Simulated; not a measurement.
Job for the program: R-wB97X-V/def2-TZVPPD on SO2 (SMILES O=S=O) with ghost functions. Files ending in .json are basis or fitting sets from the Basis Set Exchange.

Input:
```yaml
crystal:
  periodic: [false, false, false]
  atoms:
    - {symbol: O, position_ang: [-0.33595288, 0.66260681, 2.00924566]}
    - {symbol: S, position_ang: [-0.19430013, -0.57048940, 2.75158564]}
    - {symbol: O, position_ang: [-0.53505073, -0.55502942, 4.14432633]}
basis:
  gaussian:
    orbitals: def2-TZVPPD.json
    ghost_atoms:
      - {symbol: F, position_ang: [0.35084368, 0.50696988, -0.65679428]}
      - {symbol: H, position_ang: [0.08404084, 0.72411377, 0.21057448]}
hamiltonian:
  xc: {name: wB97X-V}
scf: {lower_state_search: off}
```

Output:

```
WARN dft: RAYON_NUM_THREADS=1 ignored (pool sized by the plan → 1); use --threads N
Functional definition: wB97X-V
these checks for a lower state are left out or cut short: stability, starts, cluster_reference, orbital_swaps, neighbouring_geometries, increment
integrals: 0.13 GiB planned
951 factors; their error is unknown
integrals: 0.16 GiB planned
238 factors; integrals over basis functions are off by at most 3.9e-5 eV
mean field: 0.98 GiB planned
mean field evaluation 1: about -14922.0861 eV, gradient 6.0e1 eV
mean field evaluation 2: about -14917.5650 eV, gradient 8.2e1 eV
mean field evaluation 4: about -14927.9821 eV, gradient 1.3e0 eV
mean field evaluation 8: about -14927.9868 eV, gradient 1.9e-2 eV
mean field evaluation 16: about -14928.0126 eV, gradient 1.4e-5 eV
mean field -14928.01262375 eV, -548.5943453524 hartree, gradient 5.0e-6 eV, S^2 0.000000; 0 other end points of the search recorded, 0 dependent functions left out
reference -14928.01262149 eV, -548.5943452694 hartree; 16, 16 occupied and 172, 172 virtual orbitals, 951 factors
Total energy: -14928.01262149 eV, -548.5943452694 hartree
Checks for a lower state left out: stability, starts, cluster_reference, orbital_swaps, neighbouring_geometries, increment
```

The calculation finished and met its thresholds.

Cost: roughly 5 core-seconds.
